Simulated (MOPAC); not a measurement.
# C3H8O (methoxyethane) at PM7-HH

What is the vertical ionisation energy of C3H8O (methoxyethane) at PM7-HH? 

Program for the calculation: MOPAC 23.2.5.

1 further run of the same task is left out (set aside as unsound or not needed).

## Step 1: The structure to begin with

C3H8O has 12 atoms, charge 0, and is taken as a singlet. As SMILES, `CCOC`. Geometry: optimised at PM7-HH. This is one conformer, not always the lowest.

Bond lengths: C1–C2 1.529 Å, C2–O3 1.425 Å, O3–C4 1.414 Å, C1–H5 1.114 Å, C1–H6 1.115 Å, C1–H7 1.110 Å, C2–H8 1.111 Å, C2–H9 1.112 Å, C4–H10 1.114 Å, C4–H11 1.110 Å, C4–H12 1.110 Å. Some angles: C1–C2–O3 103.8°, C2–O3–C4 113.4°, C1–C2–H8 111.5°, C1–C2–H9 111.5°, O3–C2–H8 109.0°, O3–C2–H9 109.0°, C2–C1–H5 109.6°, C2–C1–H6 109.6°, C2–C1–H7 110.1°, O3–C4–H10 101.7°.

## Step 2: Vibrational wavenumbers at PM7-HH

File c3h8o.mop:

```
SINGLET FORCE THERMO(298,398,100) PM7-HH AUX(PRECISION=6) THREADS=1
C3H8O

C     -1.536935 1     0.528243 1     0.727908 1
C     -0.446694 1    -0.379612 1     0.157840 1
O      0.601447 1     0.521647 1    -0.186886 1
C      1.729465 1    -0.117424 1    -0.751548 1
H     -1.846888 1     1.270042 1    -0.043889 1
H     -1.137412 1     1.085887 1     1.606295 1
H     -2.414699 1    -0.076864 1     1.037712 1
H     -0.791786 1    -0.902243 1    -0.760403 1
H     -0.071697 1    -1.094431 1     0.922033 1
H      2.408874 1     0.745671 1    -0.936858 1
H      2.172401 1    -0.827809 1    -0.023154 1
H      1.449933 1    -0.619209 1    -1.700989 1
```

Command:

```console
$ mopac c3h8o.mop
```

c3h8o.out:

```text
MOPAC v23.2.5
PM7-HH CALCULATION RESULTS
[...]
           Empirical Formula: C3 H8 O  =    12 atoms
      MOLECULAR POINT GROUP   :   Cs
[...]
 DIPOLE           X         Y         Z       TOTAL
 POINT-CHG.     0.999    -1.283    -0.009     1.626
 HYBRID        -0.102     0.119     0.000     0.157
 SUM            0.897    -1.164    -0.009     1.470
          GRADIENT NORM =   0.08398
[...]
          ZERO POINT ENERGY      62.675 KCAL/MOL
[...]
 FREQUENCY            68.13         C  1 -- C  2         +15.0% (671.0%)      0.0%
[...]
 FREQUENCY           126.46         C  1 -- H  7         +29.1% (462.8%)      0.0%
[...]
 FREQUENCY          2661.99         C  1 -- H  7         +64.4% ( 83.4%)     99.6%
[...]
 FREQUENCY          2748.71         C  2 -- H  9         +49.3% ( 68.1%)     97.9%
[...]
 FREQUENCY          2820.87         C  4 -- H 10         +34.9% ( 55.3%)     98.2%
[...]
 FREQUENCY          2852.52         C  1 -- H  7         +33.8% ( 54.4%)     97.7%
[...]
   TEMP. (K)   PARTITION FUNCTION   H.O.F.    ENTHALPY  HEAT CAPACITY ENTROPY
                                   KCAL/MOL   CAL/MOLE    CAL/K/MOL  CAL/K/MOL
 298.00  VIB.     0.2034D+02                  1899.4170    12.2457    12.3607
         ROT.     0.4120D+05                   888.2803     2.9808    24.0973
         INT.     0.8381D+06                  2787.6973    15.2265    36.4580
         TRA.     0.4504D+27                  1480.4672     4.9680    38.1978
         TOT.                      -40.122    4268.1645    20.1945    74.6559
 298.00  VIB.     0.2034D+02                  1899.4170    12.2457    12.3607
         ROT.     0.4120D+05                   888.2803     2.9808    24.0973
[...]
           FORCE CONSTANT IN CARTESIAN COORDINATES (Millidynes/A)
    ATOM   CHEMICAL       X               Y               Z
   NUMBER   SYMBOL  FORCE CONSTANT  FORCE CONSTANT  FORCE CONSTANT
      1       C        6.894253        6.499192        6.249325
      2       C        7.358478        7.292129        6.368918
      3       O        7.218800        6.607653        0.918174
      4       C        7.384784        6.627815        6.020051
      5       H        1.206596        1.440685        2.942400
      6       H        1.197940        1.443246        2.948495
      7       H        1.214676        3.724851        0.648731
      8       H        1.288367        1.416870        2.964043
      9       H        1.297603        1.414611        2.957066
     10       H        0.789238        4.078805        0.650760
[...]
 * JOB ENDED NORMALLY *
[...]
```

It took 0.16 s on 1 thread of Arm Neoverse N1, shared host.

## Step 3: The doublet cation: a single-point energy at PM7-HH

File job.mop:

```
PM7-HH 1SCF CHARGE=1 DOUBLET DISP THREADS=1 AUX(PRECISION=6)
C3H8O

C     -1.536935 1     0.528243 1     0.727908 1
C     -0.446694 1    -0.379612 1     0.157840 1
O      0.601447 1     0.521647 1    -0.186886 1
C      1.729465 1    -0.117424 1    -0.751548 1
H     -1.846888 1     1.270042 1    -0.043889 1
H     -1.137412 1     1.085887 1     1.606295 1
H     -2.414699 1    -0.076864 1     1.037712 1
H     -0.791786 1    -0.902243 1    -0.760403 1
H     -0.071697 1    -1.094431 1     0.922033 1
H      2.408874 1     0.745671 1    -0.936858 1
H      2.172401 1    -0.827809 1    -0.023154 1
H      1.449933 1    -0.619209 1    -1.700989 1
```

Command:

```console
$ mopac job.mop
```

job.out:

```text
MOPAC v23.2.5
PM7-HH CALCULATION RESULTS
[...]
           Empirical Formula: C3 H8 O  =    12 atoms
      MOLECULAR POINT GROUP   :   Cs
[...]
     SCF FIELD WAS ACHIEVED
[...]
                              SUM =        175.32903 KCAL/MOL = FINAL HEAT OF FORMATION
          TOTAL ENERGY            =       -762.30779 EV
          ELECTRONIC ENERGY       =      -2617.46407 EV
          CORE-CORE REPULSION     =       1855.15627 EV
          COSMO AREA              =        108.79 SQUARE ANGSTROMS
          COSMO VOLUME            =         91.53 CUBIC ANGSTROMS
          IONIZATION POTENTIAL    =         17.606380 EV
          ALPHA SOMO LUMO (EV)    =        -17.606 -5.743
          BETA  SOMO LUMO (EV)    =        -17.681 -8.845
          NO. OF ALPHA ELECTRONS  =         13
          NO. OF BETA  ELECTRONS  =         12
          MOLECULAR WEIGHT        =         60.0956         POINT GROUP:  Cs
[...]
                             CARTESIAN COORDINATES
   1    C       -1.536935000     0.528243000     0.727908000
   2    C       -0.446694000    -0.379612000     0.157840000
   3    O        0.601447000     0.521647000    -0.186886000
   4    C        1.729465000    -0.117424000    -0.751548000
   5    H       -1.846888000     1.270042000    -0.043889000
   6    H       -1.137412000     1.085887000     1.606295000
   7    H       -2.414699000    -0.076864000     1.037712000
   8    H       -0.791786000    -0.902243000    -0.760403000
   9    H       -0.071697000    -1.094431000     0.922033000
  10    H        2.408874000     0.745671000    -0.936858000
  11    H        2.172401000    -0.827809000    -0.023154000
  12    H        1.449933000    -0.619209000    -1.700989000
[...]
              NET ATOMIC CHARGES AND DIPOLE CONTRIBUTIONS
  ATOM NO.   TYPE          CHARGE      No. of ELECS.   s-Pop       p-Pop
    1          C          -0.451176        4.4512     1.06875     3.38242
    2          C          -0.197654        4.1977     1.13053     3.06712
    3          O           0.296616        5.7034     1.90590     3.79748
    4          C          -0.361236        4.3612     1.12723     3.23400
    5          H           0.188246        0.8118     0.81175
    6          H           0.188281        0.8117     0.81172
    7          H           0.211795        0.7882     0.78821
    8          H           0.221151        0.7788     0.77885
    9          H           0.221633        0.7784     0.77837
   10          H           0.223453        0.7765     0.77655
   11          H           0.229308        0.7707     0.77069
   12          H           0.229584        0.7704     0.77042
 DIPOLE           X         Y         Z       TOTAL
 POINT-CHG.     1.609    -1.366    -0.852     2.276
 HYBRID         0.137     0.051    -0.052     0.156
 SUM            1.746    -1.315    -0.904     2.365
[...]
                    (S**2)  =    0.757812
[...]
 * JOB ENDED NORMALLY *
[...]
```

Run time: 0.04 s. Hardware: 1 thread of Arm Neoverse N1, shared host.

## Step 4: Outcome

Level: PM7-HH.

```
                                          quantity           value
                  run 2, PM7-HH: heat of formation  -40.1 kcal/mol
         run 2, PM7-HH: lowest harmonic wavenumber         68 cm⁻¹
        run 2, PM7-HH: highest harmonic wavenumber       2853 cm⁻¹
                  run 2, PM7-HH: zero-point energy    262.2 kJ/mol
                      doublet cation: total energy    -28.01429 Eh
        doublet cation: HOMO energy (over α and β)       -17.61 eV
        doublet cation: LUMO energy (over α and β)        -8.85 eV
                 doublet cation: dispersion energy    -1.73 kJ/mol
                 doublet cation: heat of formation  175.3 kcal/mol
                              doublet cation: ⟨S²⟩           0.758
vertical ionisation energy (to the doublet cation)        9.343 eV
```

In words: Removing an electron at fixed nuclei costs 9.34 eV (215 kcal/mol). All 30 modes (run 2, PM7-HH) are real, so the shape is a minimum at this level.
